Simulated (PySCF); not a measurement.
Molecule: methyl propanoate (CCC(=O)OC, C4H8O2).

Molfile (atoms numbered from 1):
```
C4H8O2
     RDKit          3D

 14 13  0  0  0  0  0  0  0  0999 V2000
   -2.2211    0.2139   -0.6739 C   0  0  0  0  0  0  0  0  0  0  0  0
   -1.0873   -0.4993    0.0335 C   0  0  0  0  0  0  0  0  0  0  0  0
    0.2564    0.1295   -0.2244 C   0  0  0  0  0  0  0  0  0  0  0  0
    0.4669    1.0558   -0.9627 O   0  0  0  0  0  0  0  0  0  0  0  0
    1.2204   -0.4821    0.4773 O   0  0  0  0  0  0  0  0  0  0  0  0
    2.5306    0.0238    0.2996 C   0  0  0  0  0  0  0  0  0  0  0  0
   -2.0498    0.2424   -1.7594 H   0  0  0  0  0  0  0  0  0  0  0  0
   -2.3075    1.2559   -0.3335 H   0  0  0  0  0  0  0  0  0  0  0  0
   -3.1792   -0.2916   -0.4866 H   0  0  0  0  0  0  0  0  0  0  0  0
   -1.0134   -1.5557   -0.2768 H   0  0  0  0  0  0  0  0  0  0  0  0
   -1.2334   -0.5347    1.1257 H   0  0  0  0  0  0  0  0  0  0  0  0
    3.1696   -0.5129    1.0107 H   0  0  0  0  0  0  0  0  0  0  0  0
    2.5653    1.1057    0.4943 H   0  0  0  0  0  0  0  0  0  0  0  0
    2.8826   -0.1508   -0.7287 H   0  0  0  0  0  0  0  0  0  0  0  0
  1  2  1  0
  2  3  1  0
  3  4  2  0
  3  5  1  0
  5  6  1  0
  1  7  1  0
  1  8  1  0
  1  9  1  0
  2 10  1  0
  2 11  1  0
  6 12  1  0
  6 13  1  0
  6 14  1  0
M  END
```

Geometry PBE0-D3(BJ)/def2-SVP throughout; GIAO in PySCF, gas phase, one conformer, non-relativistic; equivalent atoms averaged; functional PBE0.

Problem. How do the absolute shieldings σ depend on the basis set? (ppm; last column core-seconds on shared hosts with different chips, so compare them loosely)

Solution. 
```csv
basis set,functions,C3,C6,C2,C1,O4,O5,H12/H13/H14,H10/H11,H7/H8/H9,core-s
STO-3G,38,118.9,187.2,207.6,217.1,-66.5,245.8,29.96,30.71,31.55,3.1
6-31G,70,30.3,150.7,171.4,189.3,-97.5,159.7,28.82,30.17,31.45,5.7
pcSseg-0,70,3.8,139.0,163.0,182.6,-148.8,157.5,28.83,30.39,31.58,13
6-31G*,100,31.7,145.1,167.9,184.1,-61.9,174.7,28.45,29.80,30.93,8.4
def2-SVP,124,25.3,145.2,167.9,184.6,-71.2,174.4,27.95,29.36,30.48,10
cc-pVDZ,124,27.8,147.9,168.7,186.2,-70.5,172.0,27.85,29.25,30.37,20
pcSseg-1,142,5.5,132.7,156.1,174.8,-105.3,150.4,27.67,29.10,30.23,9.2
"6-311+G(2d,p)",210,9.4,136.0,158.4,177.6,-86.8,151.4,27.98,29.22,30.50,23
aug-cc-pVDZ,210,22.4,146.5,167.0,185.5,-58.1,169.3,27.76,29.07,30.31,50
def2-TZVP,234,7.9,135.2,157.9,177.2,-90.1,152.6,27.99,29.22,30.48,27
IGLO-III,290,1.9,131.4,154.6,174.3,-97.6,147.8,27.82,29.06,30.34,72
cc-pVTZ,292,9.7,136.3,159.1,178.0,-88.9,155.5,27.79,29.04,30.28,73
pcSseg-2,328,0.6,131.1,154.7,174.3,-99.5,148.0,27.72,28.96,30.21,86
```

Problem. Which nucleus moves most, in ppm?

Solution. C3 (ester carbonyl carbon): from 0.6 ppm with pcSseg-2 to 118.9 ppm with STO-3G. The smallest spread is 1.37 ppm, at H7/H8/H9. Proton shifts span only some 12 ppm, so a few tenths of a ppm matter as much there as several ppm in carbon.

Problem. Taking the largest basis, pcSseg-2 (328 functions), as the yardstick, rank the others by their worst heavy-atom deviation.

Solution. IGLO-III 1.8 ppm (290 functions), pcSseg-1 5.9 ppm (142 functions), def2-TZVP 9.4 ppm (234 functions), cc-pVTZ 10.5 ppm (292 functions), 6-311+G(2d,p) 12.7 ppm (210 functions), def2-SVP 28.2 ppm (124 functions), cc-pVDZ 29.0 ppm (124 functions), 6-31G 29.7 ppm (70 functions), 6-31G* 37.6 ppm (100 functions), aug-cc-pVDZ 41.3 ppm (210 functions), pcSseg-0 49.3 ppm (70 functions), STO-3G 118.3 ppm (38 functions).

A small basis that lands close on one nucleus may do so by chance; judge by the trend and by all nuclei.
